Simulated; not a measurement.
Input file for the program: FCI/cc-pV(T+d)Z on AlH, a point of a bond scan (R = 1.496 Å). Files ending in .json are basis or fitting sets from the Basis Set Exchange.

Input:
```yaml
crystal:
  periodic: [false, false, false]
  atoms:
    - {symbol: Al, position_ang: [-0.00000000, -0.00000000, -0.11871804]}
    - {symbol: H, position_ang: [0.00000000, 0.00000000, 1.37712932]}
basis:
  gaussian:
    orbitals: cc-pV_T+d_Z.json
magnetization: {spin_polarized: false}
correlation: {method: fci, electrons: outside_noble_gas}
```

Q: What total energy does the run end on?

A: -242.5411 hartree.
